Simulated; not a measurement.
# CF2O+ (doublet): energies up the ladder, part 2 of 2

The task, for CF2O+ (doublet): energies up the ladder. Charge +1. Spin multiplicity 2.

Gaussian bases. Earlier steps stand in the parts before.

**7. Single point, B3LYP-D4/def2-TZVPP**

input.yaml reads:

```yaml
crystal:
  periodic: [false, false, false]
  atoms:
    - { symbol: O, position_ang: [-0.15332788, 1.29901591, -0.19103138] }
    - { symbol: C, position_ang: [-0.00685796, 0.05838293, -0.00852789] }
    - { symbol: F, position_ang: [1.02466481, -0.50221991, -0.40482367] }
    - { symbol: F, position_ang: [-0.89608897, -0.58630891, 0.56506294] }
magnetization:
  spin_polarized: true
  initial_magnetization: 1
total_charge: 1
basis:
  gaussian: { orbitals: def2-TZVPP }
hamiltonian:
  xc: { name: B3LYP }
  dispersion: d4
```

The run is started by

```console
dft run input.yaml --threads 2 --pin off --max-ram 5120MiB --backend cpu --events-out ev --progress --plain --runs-dir out
```

The program printed:

```text
Warning: RAYON_NUM_THREADS=2 ignored (pool sized by the plan → 2); use --threads N
Engine: dft, aarch64-unknown-linux-gnu
Functional definition: B3LYP
  parameter a0 = 0.2
  parameter ax = 0.72
  parameter ac = 0.81
  exchange = (1 - a0 - ax)*slater_x + ax*b88_x + a0*exact_x
  correlation = (1 - ac)*vwn_rpa_c + ac*lyp_c
643 factors; their error is unknown
mean field evaluation 1: about -8503.4960 eV, gradient 4.6e1 eV
mean field evaluation 2: about -8498.2485 eV, gradient 6.4e1 eV
mean field evaluation 4: about -8508.5384 eV, gradient 3.2e0 eV
mean field evaluation 8: about -8508.5748 eV, gradient 4.0e-2 eV
mean field evaluation 16: about -8508.5983 eV, gradient 8.3e-5 eV
mean field -8508.59833705 eV, -312.6852215514 hartree, gradient 1.8e-5 eV, S^2 0.754332; 1 other end points of the search recorded, 0 dependent functions left out
reference -8508.59847208 eV, -312.6852265137 hartree; 16, 15 occupied and 108, 109 virtual orbitals, 643 factors
Total energy: -8508.65242217 eV, -312.6872091430 hartree
```

Wall time 3.8 s (2 threads of Arm Neoverse N1, shared host); peak memory 0.2 GiB.

**8. Single point, wB97M-V/def2-TZVPP**

Edit input.yaml of step 7 so:

```diff
@@ -14,3 +14,2 @@
 hamiltonian:
-  xc: { name: B3LYP }
-  dispersion: d4
+  xc: { name: wB97M-V }
```

The run is started by

```console
dft run input.yaml --threads 2 --pin off --max-ram 5120MiB --backend cpu --events-out ev --progress --plain --runs-dir out
```

The program printed, cut to the lines that bear on the results:

```text
Warning: RAYON_NUM_THREADS=2 ignored (pool sized by the plan → 2); use --threads N
[...]
Functional definition: wB97M-V
[...]
  gx(w, u) = 1 - cx + cx01*u + cx10*w
  gss(w, u) = css00 + css04*u^4 + css10*w + css20*w^2 + css43*w^4*u^3
  gos(w, u) = cos00 + cos10*w + (cos20 + cos21*u)*w^2 + (cos60 + cos61*u)*w^6
[...]
      + integral(e_c_pw_mod_opposite_spin*gos(b97_w_opposite, b97_u_opposite)) + vv10(b, c)
643 factors; their error is unknown
120 factors; integrals over basis functions are off by at most 6.6e-6 eV
[...]
mean field -8506.73946126 eV, -312.6169091260 hartree, gradient 1.6e-5 eV, S^2 0.754618; 1 other end points of the search recorded, 0 dependent functions left out
reference -8506.73948070 eV, -312.6169098407 hartree; 16, 15 occupied and 108, 109 virtual orbitals, 643 factors
Total energy: -8506.73948070 eV, -312.6169098407 hartree
```

Wall time 23 s (2 threads of Arm Neoverse N1, shared host); peak memory 0.39 GiB.

**9. Single point, B2PLYP/def2-TZVPP**

Edit input.yaml of step 8 so:

```diff
@@ -14,2 +14,2 @@
 hamiltonian:
-  xc: { name: wB97M-V }
+  xc: { name: B2PLYP }
```

The run is started by

```console
dft run input.yaml --threads 2 --pin off --max-ram 5120MiB --backend cpu --events-out ev --progress --plain --runs-dir out
```

The program printed, cut to the lines that bear on the results:

```text
Warning: RAYON_NUM_THREADS=2 ignored (pool sized by the plan → 2); use --threads N
[...]
Functional definition: B2PLYP
[...]
836 factors; integrals over basis functions are off by at most 1.1e-3 eV
[...]
mean field -8496.64611070 eV, -312.2459853347 hartree, gradient 8.9e-6 eV, S^2 0.756522; 2 other end points of the search recorded, 0 dependent functions left out
4 core orbitals not correlated: weight in the atoms' cores, before any rotation towards them, 1.000 or more for the frozen orbitals, at most 0.000 for the correlated occupied ones
reference -8496.64619720 eV, -312.2459885134 hartree; 12, 11 occupied and 108, 109 virtual orbitals, 836 factors
second order -26.28995698 eV of doubles, -0.00000000 eV of singles
Total energy: -8503.74448558 eV, -312.5068458002 hartree
```

Run time: 6.2 s. Hardware: 2 threads of Arm Neoverse N1, shared host; peak memory 0.23 GiB.

**10. Single point, LDA/def2-TZVPP**

Edit input.yaml of step 9 so:

```diff
@@ -14,2 +14,2 @@
 hamiltonian:
-  xc: { name: B2PLYP }
+  xc: lda
```

The run is started by

```console
dft run input.yaml --threads 2 --pin off --max-ram 5120MiB --backend cpu --events-out ev --progress --plain --runs-dir out
```

The program printed:

```text
Warning: RAYON_NUM_THREADS=2 ignored (pool sized by the plan → 2); use --threads N
Engine: dft, aarch64-unknown-linux-gnu
Functional definition: SPW92
  exchange = slater_x
  correlation = pw_c
643 factors; their error is unknown
mean field evaluation 1: about -8445.1981 eV, gradient 4.7e1 eV
mean field evaluation 2: about -8435.3145 eV, gradient 7.7e1 eV
mean field evaluation 4: about -8450.2435 eV, gradient 9.4e0 eV
mean field evaluation 8: about -8450.5474 eV, gradient 2.0e-1 eV
mean field evaluation 16: about -8450.5475 eV, gradient 6.0e-5 eV
mean field evaluation 32: about -8450.5412 eV, gradient 1.4e0 eV
mean field -8450.54745536 eV, -310.5518909978 hartree, gradient 4.5e-5 eV, S^2 0.753796; 4 other end points of the search recorded, 0 dependent functions left out
reference -8450.54747054 eV, -310.5518915555 hartree; 16, 15 occupied and 108, 109 virtual orbitals, 643 factors
Total energy: -8450.54747054 eV, -310.5518915555 hartree
```

It took 2.5 s on 2 threads of Arm Neoverse N1, shared host; peak memory 0.17 GiB.

**11. Single point, PBE0-D4/def2-SVP**

Edit input.yaml of step 10 so:

```diff
@@ -12,4 +12,5 @@
 basis:
-  gaussian: { orbitals: def2-TZVPP }
+  gaussian: { orbitals: def2-SVP }
 hamiltonian:
-  xc: lda
+  xc: pbe0
+  dispersion: d4
```

The run is started by

```console
dft run input.yaml --threads 2 --pin off --max-ram 5120MiB --backend cpu --events-out ev --progress --plain --runs-dir out
```

The program printed:

```text
Warning: RAYON_NUM_THREADS=2 ignored (pool sized by the plan → 2); use --threads N
Engine: dft, aarch64-unknown-linux-gnu
Functional definition: PBE0
  parameter a = 0.25
  parameter kappa = 0.804
  parameter beta = 0.06672455060314922
  exchange = (1 - a)*pbe_x(kappa = kappa, mu = beta*pi^2/3) + a*exact_x
  correlation = pbe_c(beta = beta)
533 factors; integrals over basis functions are off by at most 1.4e-3 eV
mean field evaluation 1: about -8486.0062 eV, gradient 3.7e1 eV
mean field evaluation 2: about -8482.7166 eV, gradient 5.0e1 eV
mean field evaluation 4: about -8489.8946 eV, gradient 2.1e0 eV
mean field evaluation 8: about -8490.0981 eV, gradient 9.5e-2 eV
mean field evaluation 16: about -8490.0982 eV, gradient 1.3e-4 eV
mean field -8490.09821568 eV, -312.0053546311 hartree, gradient 1.3e-5 eV, S^2 0.754608; 1 other end points of the search recorded, 0 dependent functions left out
reference -8490.09822387 eV, -312.0053549319 hartree; 16, 15 occupied and 40, 41 virtual orbitals, 533 factors
Total energy: -8490.12534989 eV, -312.0063517949 hartree
```

It took 1.6 s on 2 threads of Arm Neoverse N1, shared host; peak memory 0.11 GiB.

**12. Single point, PBE-D4/def2-SVP**

Edit input.yaml of step 11 so:

```diff
@@ -14,3 +14,3 @@
 hamiltonian:
-  xc: pbe0
+  xc: pbe
   dispersion: d4
```

The run is started by

```console
dft run input.yaml --threads 2 --pin off --max-ram 5120MiB --backend cpu --events-out ev --progress --plain --runs-dir out
```

The program printed:

```text
Warning: RAYON_NUM_THREADS=2 ignored (pool sized by the plan → 2); use --threads N
Engine: dft, aarch64-unknown-linux-gnu
Functional definition: PBE
  parameter kappa = 0.804
  parameter beta = 0.06672455060314922
  exchange = pbe_x(kappa = kappa, mu = beta*pi^2/3)
  correlation = pbe_c(beta = beta)
597 factors; their error is unknown
mean field evaluation 1: about -8485.6548 eV, gradient 4.1e1 eV
mean field evaluation 2: about -8476.2730 eV, gradient 7.0e1 eV
mean field evaluation 4: about -8490.2637 eV, gradient 7.6e0 eV
mean field evaluation 8: about -8490.4579 eV, gradient 3.2e-2 eV
mean field evaluation 16: about -8490.4579 eV, gradient 9.3e-6 eV
mean field -8490.45794848 eV, -312.0185745676 hartree, gradient 9.3e-6 eV, S^2 0.753251; 3 other end points of the search recorded, 0 dependent functions left out
reference -8490.45795968 eV, -312.0185749790 hartree; 16, 15 occupied and 40, 41 virtual orbitals, 597 factors
Total energy: -8490.49139262 eV, -312.0198036171 hartree
```

Wall time 2.3 s (2 threads of Arm Neoverse N1, shared host); peak memory 0.11 GiB.

**13. Single point, CCSD(T)/def2-TZVPP**

Edit input.yaml of step 12 so:

```diff
@@ -12,5 +12,6 @@
 basis:
-  gaussian: { orbitals: def2-SVP }
-hamiltonian:
-  xc: pbe
-  dispersion: d4
+  gaussian: { orbitals: def2-TZVPP }
+correlation:
+  method: ccsd_t
+scf:
+  omitted_lower_state_checks: [cluster_reference]
```

The run is started by

```console
dft run input.yaml --threads 2 --pin off --max-ram 5120MiB --backend cpu --events-out ev --progress --plain --runs-dir out
```

The program printed, cut to the lines that bear on the results:

```text
Warning: RAYON_NUM_THREADS=2 ignored (pool sized by the plan → 2); use --threads N
[...]
Functional definition: HF
[...]
836 factors; integrals over basis functions are off by at most 1.1e-3 eV
[...]
mean field -8472.01182888 eV, -311.3406921756 hartree, gradient 3.9e-6 eV, S^2 0.761091; 4 other end points of the search recorded, 0 dependent functions left out
4 core orbitals not correlated: weight in the atoms' cores, before any rotation towards them, 1.000 or more for the frozen orbitals, at most 0.000 for the correlated occupied ones
reference -8472.01182888 eV, -311.3406921756 hartree; 12, 11 occupied and 108, 109 virtual orbitals, 836 factors
second order -21.82716906 eV of doubles, -0.00000000 eV of singles
cycle   1  -21.53953643 eV  change    2.9e-1 eV  update   1.1e-1
[...]
cycle  13  -22.16580130 eV  change    4.4e-6 eV  update   4.4e-6
perturbative correction -0.77902869 eV, -0.0286287764 hartree
Total energy: -8494.95665888 eV, -312.1838991253 hartree
Checks for a lower state left out: cluster_reference
```

It took 35 s on 2 threads of Arm Neoverse N1, shared host; peak memory 1 GiB.

**14. Single point, CCSD(T)/def2-QZVPP**

Edit input.yaml of step 13 so:

```diff
@@ -12,3 +12,3 @@
 basis:
-  gaussian: { orbitals: def2-TZVPP }
+  gaussian: { orbitals: def2-QZVPP.json }
 correlation:
```

The run is started by

```console
dft run input.yaml --threads 2 --pin off --max-ram 5120MiB --backend cpu --events-out ev --progress --plain --runs-dir out
```

The program printed, cut to the lines that bear on the results:

```text
Warning: RAYON_NUM_THREADS=2 ignored (pool sized by the plan → 2); use --threads N
[...]
Functional definition: HF
[...]
1469 factors; integrals over basis functions are off by at most 5.6e-4 eV
[...]
mean field -8472.39233185 eV, -311.3546754017 hartree, gradient 2.3e-6 eV, S^2 0.761264; 4 other end points of the search recorded, 0 dependent functions left out
4 core orbitals not correlated: weight in the atoms' cores, before any rotation towards them, 1.000 or more for the frozen orbitals, at most 0.000 for the correlated occupied ones
reference -8472.39233185 eV, -311.3546754017 hartree; 12, 11 occupied and 212, 213 virtual orbitals, 1469 factors
second order -23.76945930 eV of doubles, -0.00000000 eV of singles
cycle   1  -23.28084102 eV  change    4.9e-1 eV  update   1.1e-1
[...]
cycle  13  -23.91892971 eV  change    2.0e-6 eV  update   4.5e-6
perturbative correction -0.89529704 eV, -0.0329015594 hartree
Total energy: -8497.20655860 eV, -312.2665814150 hartree
Checks for a lower state left out: cluster_reference
```

Wall time 31 min (2 threads of Arm Neoverse N1, shared host); peak memory 3.1 GiB.

**15. Extrapolation to the basis-set limit**

CCSD(T)/CBS estimate, frozen core: CCSD(T) correlation extrapolated, from def2-TZVPP and def2-QZVPP: mean field -8472.4447 eV, total -8498.6437 eV. The exponents are 7.88 (mean field) and 2.97 (correlation).

**16. The levels compared**

```
             level  O1–C2 (Å)  C2–F3 (Å)  C2–F4 (Å)  rotational constants (MHz)  highest frequency (cm⁻¹)  CPU time
PBE0-D4/def2-TZVPP     1.2625     1.2391     1.2391        12750, 11473, 6038.9                      1648      53 s
```

Constants are for the commonest isotopes at the equilibrium geometry; times are CPU times of the relaxations.

**17. Total energies**

```
               level  energy (eV)  CPU time
   PBE-D4/def2-TZVPP   -8500.6385     9.9 s
r2SCAN-D4/def2-TZVPP   -8505.2141      12 s
 B3LYP-D4/def2-TZVPP   -8508.6524     7.2 s
  wB97M-V/def2-TZVPP   -8506.7395      45 s
   B2PLYP/def2-TZVPP   -8503.7445      12 s
      LDA/def2-TZVPP   -8450.5475     4.6 s
    PBE0-D4/def2-SVP   -8490.1253       3 s
     PBE-D4/def2-SVP   -8490.4914     4.3 s
  CCSD(T)/def2-TZVPP   -8494.9567      70 s
  CCSD(T)/def2-QZVPP   -8497.2066    60 min
         CCSD(T)/CBS   -8498.6437         -
```

**18. What came out**

What follows sums up all 2 parts.

| quantity | value |
| --- | --- |
| O1–C2 at PBE0-D4/def2-TZVPP | 1.263 Å |
| C2–F3 at PBE0-D4/def2-TZVPP | 1.239 Å |
| C2–F4 at PBE0-D4/def2-TZVPP | 1.239 Å |
| frequencies at PBE0-D4/def2-TZVPP | 470 to 1648 cm⁻¹ |
| energy at CCSD(T)/CBS | -8498.644 eV |

No mode is imaginary, so the geometry is a minimum. These totals serve in differences with atoms or fragments at the same level; alone they don't rank the methods.
